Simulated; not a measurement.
## HMgC, doublet: stretch scan

Starting geometry (PBE0/def2-TZVP stationary point for this spin, not checked as a minimum):

```xyz
3

C     0.0000    0.0000    1.9635
Mg    0.0000    0.0000   -0.1335
H     0.0000    0.0000   -1.8300
```

From there H3 moves along the line of the two atoms named below, all else staying in place; atoms are numbered as listed. Energies are in eV, counted from the starting geometry at the same level.

Basis 6-31G. Only valence electrons are correlated (noble-gas cores frozen). Active spaces: valence = (7e, 9o) chosen from the atoms' valence shells. The metal's outer-core shells are frozen, which leaves out core–valence correlation.

For open shells CISD and CISDTQ are restricted-active-space CI with the open shells as a complete middle space. Runs in a small pair space aren't shown, since their orbitals change along the scan. The reference follows the lowest state, whose symmetry changes from Π to Σ⁻ or Δ between 2.287 and 2.728.

Full CI is exact within this basis and frozen core; it isn't the basis-set limit.

| distance Mg2-H3 (Å) | full CI | unpaired electrons (full CI) | error CISDTQ | error CASSCF (valence space) | error NEVPT2 (valence space) | error MRCISD (valence space) | error MRCISD+Q (valence space) |
| --- | --- | --- | --- | --- | --- | --- | --- |
| 1.374 | 0.942 | 1.14 | -0.001 | -0.003 | -0.002 | -0.002 | -0.001 |
| 1.553 | 0.200 | 1.13 | 0.000 | 0.000 | 0.000 | -0.001 | 0.000 |
| 1.696 | 0.000 | 1.13 | 0.000 | 0.000 | 0.000 | 0.000 | 0.000 |
| 1.904 | 0.051 | 1.14 | 0.001 | -0.003 | -0.001 | 0.001 | 0.001 |
| 2.060 | 0.231 | 1.15 | 0.002 | -0.005 | -0.001 | 0.002 | 0.002 |
| 2.287 | 0.585 | 1.19 | 0.004 | -0.008 | -0.002 | 0.004 | 0.004 |
| 2.728 | 1.116 | 3.51 | 0.046 | -0.028 | 0.017 | 0.031 | 0.030 |
| 3.103 | 0.959 | 3.68 | 0.044 | -0.067 | 0.024 | 0.038 | 0.039 |
| 3.718 | 0.814 | 3.80 | 0.059 | -0.089 | 0.021 | 0.038 | 0.038 |
| 4.559 | 0.763 | 3.84 | 0.059 | -0.097 | 0.018 | 0.036 | 0.037 |
| 5.697 | 0.756 | 3.85 | 0.058 | -0.099 | 0.018 | 0.036 | 0.037 |

Unpaired electrons are Σ n²(2−n)² over natural occupations. Errors are those of relative energies. In total energy the starting point itself misses full CI by: CISDTQ 0.006, CASSCF (valence space) 0.692, NEVPT2 (valence space) 0.187, MRCISD (valence space) 0.019, MRCISD+Q (valence space) 0.008 eV.

Spread of the error over the points with a reference, to 5.697 Å (largest less smallest): NEVPT2 (valence space) 0.027, MRCISD (valence space) 0.040, MRCISD+Q (valence space) 0.040, CISDTQ 0.059, CASSCF (valence space) 0.099 eV.

Going outwards, the relative energy of CISDTQ first misses by more than 0.043 eV (1 kcal/mol) at 2.728 Å.

Going outwards, the relative energy of CASSCF (valence space) first misses by more than 0.043 eV (1 kcal/mol) at 3.103 Å.

MRCISD+Q (valence space) stays parallel to the reference within 0.040 eV over the points shown.

Run times: 266 timed runs behind this (inputs of 3 atoms) took 0.39 s to 1.7 min of wall time each (median 3.7 s), on one thread of Arm Neoverse V1. For example: PBE0/6-31G (11 runs), 1.6 to 5.5 s each; PBE/6-31G (11 runs), 2.6 to 6.5 s each. Launch command: `dft run in.yaml --threads 1 --pin off --events-out ev --progress --plain --max-ram 2393MiB`. This isn't a like-for-like benchmark. The hosts were shared with other jobs. The program was a development build.
